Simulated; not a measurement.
Zinc-blende HgS (metastable phase)

These are PBE (plane waves, PAW) values and carry that method's errors.

Settings: plane-wave cutoff 500 eV, 8×10×1 k mesh (along the axes of the cell as run), Fermi–Dirac smearing 0.05 eV, scalar-relativistic PAW data made under PBE.

Cell: relaxed at this level.

| Property | Value |
|---|---|
| surface energy of the (110) face | 0.17 J/m² |
| work function of the (110) face | 5.43 eV |

The slab of 16 atoms is relaxed and unreconstructed.

Spin–orbit coupling is not included; it can shift volumes and moduli of such heavy elements.

The computed numbers hold no vibrational or temperature effects.

It cost about 40 core-minutes (a rough figure) of CPU time.

The program is a first-principles code.
